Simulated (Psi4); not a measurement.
**HO2 (hydroperoxy): UBP86/pcseg-3 (density fitting, sweep point 4)**

What is the vertical ionisation energy of HO2 (hydroperoxy) at UBP86/pcseg-3 (density fitting, sweep point 4)? Input form: a Python script.

The results are computed with Psi4 1.11.

1 further run of the same task is left out (it didn't finish).

## 1. The structure to begin with

The species is HO2 (3 atoms), meant as a doublet with charge 0. SMILES: `[O]O`. Geometry: relaxed at PBE0-D4/def2-TZVP.

Bond lengths: O1–O2 1.309 Å, O2–H3 0.975 Å. Angles: O1–O2–H3 105.8°.

## 2. The energy at UBP86/pcseg-3 (density fitting, sweep point 4)

Input file calc.py:

```python
import psi4

psi4.set_memory(1600000000)
psi4.set_num_threads(1)
psi4.set_output_file('ho2.out', False)

mol = psi4.geometry("""
0 2
O     -0.67113623     1.78002752    -0.16752422
O     -0.46211363    -0.67916757    -0.32586437
H      1.13324986    -1.10085995     0.49338859
units bohr
symmetry c1
""")

psi4.set_options({
    'reference': 'uks',
    'puream': True,
    'scf_type': 'df',
    'dft_radial_points': 99,
    'dft_spherical_points': 590,
    'maxiter': 100,
})

result, w = psi4.energy('bp86/pcseg-3', return_wfn=True)
print(f'total energy {result:.8f} hartree = {result * 27.211386:.5f} eV')
```

Command:

```bash
$ python calc.py
```

ho2.out:

```text
[...]
  Running in c1 symmetry.
[...]
  Nuclear repulsion =   32.530556958490422
[...]
  Multiplicity = 2
[...]
  Nalpha       = 9
  Nbeta        = 8
[...]
    Number of basis functions: 153
[...]
   @DF-UKS iter   1:  -150.91981283740191   -2.43047e-01   3.05163e-03 DIIS/ADIIS
[...]
   @DF-UKS iter   8:  -150.99587997490460   -2.89098e-08   6.54532e-07 DIIS
[...]
   @S^2 Observed:                7.521873489E-01
[...]
    Orbital Energies [Eh]
    ---------------------
    Alpha Occupied:
       1A    -18.903571     2A    -18.849652     3A     -1.126216
       4A     -0.798966     5A     -0.522168     6A     -0.447079
       7A     -0.442318     8A     -0.251220     9A     -0.246738
    Alpha Virtual:
      10A     -0.029146    11A      0.034334    12A      0.118854
      13A      0.130830    14A      0.146468    15A      0.153732
      16A      0.194169    17A      0.204880    18A      0.207771
      19A      0.330896    20A      0.396109    21A      0.421004
      22A      0.570339    23A      0.581395    24A      0.631274
      25A      0.664869    26A      0.716273    27A      0.734871
[...]
  @DF-UKS Final Energy:  -150.99587997490460
   => Energetics <=
    Nuclear Repulsion Energy =             32.5305569584904219
    One-Electron Energy =                -271.7977092344433458
    Two-Electron Energy =                 105.7123593926066576
    DFT Exchange-Correlation Energy =     -17.4410870915583445
    Empirical Dispersion Energy =           0.0000000000000000
    VV10 Nonlocal Energy =                  0.0000000000000000
    Total Energy =                       -150.9958799749045966
[...]
 Multipole Moments:
 ------------------------------------------------------------------------------------
     Multipole            Electronic (a.u.)      Nuclear  (a.u.)        Total (a.u.)
 ------------------------------------------------------------------------------------
 L = 1.  Multiply by 2.5417464519 to convert [e a0] to [Debye]
 Dipole X            :         -0.2201077            0.8880226            0.6679149
 Dipole Y            :          0.2130255           -0.7976444           -0.5846190
 Dipole Z            :         -0.0000000           -0.0000000           -0.0000000
 Magnitude           :                                                    0.8876315
[...]
```

On the terminal:

```text
total energy -150.99587997 hartree = -4108.80717 eV
```

It took 18 s on 1 thread of Intel Xeon at 2.70GHz, shared host; peak memory 0.93 GiB.

## 3. The singlet cation

Input file run.py:

```python
import psi4

psi4.set_memory('1600 MB')
psi4.set_num_threads(1)
psi4.core.set_output_file('output.dat', False)

mol = psi4.geometry("""
1 1
O     -0.67113623     1.78002752    -0.16752422
O     -0.46211363    -0.67916757    -0.32586437
H      1.13324986    -1.10085995     0.49338859
units bohr
symmetry c1
""")

options = {'basis': 'pcseg-3', 'puream': True, 'scf_type': 'df', 'dft_radial_points': 99, 'dft_spherical_points': 590}
psi4.set_options(options)

e_tot = psi4.energy('bp86')
print(f'bp86 energy: {e_tot:.10f} Eh')
for k, v in sorted(psi4.core.scalar_variables().items()):
    print(f'{k:45s} {v:18.10f}')
```

Command:

```bash
$ python run.py
```

output.dat:

```text
[...]
  Running in c1 symmetry.
[...]
  Nuclear repulsion =   32.530556958490422
[...]
  Multiplicity = 1
[...]
  Nalpha       = 8
  Nbeta        = 8
[...]
    Number of basis functions: 153
[...]
   @DF-RKS iter   1:  -150.53148166841348    1.45285e-01   1.61812e-03 ADIIS/DIIS
[...]
   @DF-RKS iter   9:  -150.55071780514157   -1.21279e-07   5.38754e-07 DIIS
[...]
    Orbital Energies [Eh]
    ---------------------
    Doubly Occupied:
       1A    -19.362274     2A    -19.328459     3A     -1.543505
       4A     -1.201041     5A     -0.920615     6A     -0.843719
       7A     -0.841094     8A     -0.646669
[...]
  @DF-RKS Final Energy:  -150.55071780514157
   => Energetics <=
    Nuclear Repulsion Energy =             32.5305569584904219
    One-Electron Energy =                -264.6004178283399710
    Two-Electron Energy =                  98.5134460535075220
    DFT Exchange-Correlation Energy =     -16.9943029887995465
    Empirical Dispersion Energy =           0.0000000000000000
    VV10 Nonlocal Energy =                  0.0000000000000000
    Total Energy =                       -150.5507178051415735
[...]
 Multipole Moments:
 ------------------------------------------------------------------------------------
     Multipole            Electronic (a.u.)      Nuclear  (a.u.)        Total (a.u.)
 ------------------------------------------------------------------------------------
 L = 1.  Multiply by 2.5417464519 to convert [e a0] to [Debye]
 Dipole X            :         -0.0906484            0.8880226            0.7973742
 Dipole Y            :          0.2218021           -0.7976444           -0.5758424
 Dipole Z            :         -0.0000000           -0.0000000           -0.0000000
 Magnitude           :                                                    0.9835650
[...]
```

On the terminal:

```text
bp86 energy: -150.5507178051 Eh
CURRENT ENERGY                                   -150.5507178051
CURRENT REFERENCE ENERGY                         -150.5507178051
DD SOLVATION ENERGY                                 0.0000000000
DFT FUNCTIONAL TOTAL ENERGY                      -150.5507178051
DFT TOTAL ENERGY                                 -150.5507178051
DFT VV10 ENERGY                                     0.0000000000
DFT XC ENERGY                                     -16.9943029888
GRID ELECTRONS ALPHA                                7.9999999986
GRID ELECTRONS BETA                                 7.9999999986
GRID ELECTRONS TOTAL                               15.9999999972
NUCLEAR REPULSION ENERGY                           32.5305569585
ONE-ELECTRON ENERGY                              -264.6004178283
PCM POLARIZATION ENERGY                             0.0000000000
PE ENERGY                                           0.0000000000
SCF ITERATION ENERGY                             -150.5507178051
SCF ITERATIONS                                      9.0000000000
SCF TOTAL ENERGY                                 -150.5507178051
TWO-ELECTRON ENERGY                                98.5134460535
XC GRID RADIAL POINTS                              99.0000000000
XC GRID SPHERICAL POINTS                          590.0000000000
XC GRID TOTAL POINTS                           171927.0000000000
```

Wall time 13 s (1 thread of Intel Xeon at 2.70GHz, shared host); peak memory 0.93 GiB.

## 4. Results

At UBP86/pcseg-3 (density fitting, sweep point 4):

| quantity | value |
| --- | --- |
| doublet HO2: total energy | -150.99588 Eh |
| doublet HO2: dipole moment | 2.26 D |
| doublet HO2: HOMO energy (highest over α and β) | -6.32 eV |
| doublet HO2: LUMO energy (lowest over α and β) | -4.78 eV |
| doublet HO2: ⟨S²⟩ | 0.752 |
| singlet cation: total energy | -150.55072 Eh |
| singlet cation: HOMO energy | -17.60 eV |
| singlet cation: LUMO energy | -17.51 eV |
| singlet cation: HOMO–LUMO gap | 0.09 eV |
| vertical ionisation energy (to the singlet cation) | 12.113 eV |

What this shows: The vertical ionisation energy comes to 12.11 eV (1169 kJ/mol). Only the singlet of the ionised species was computed; a triplet could lie lower.
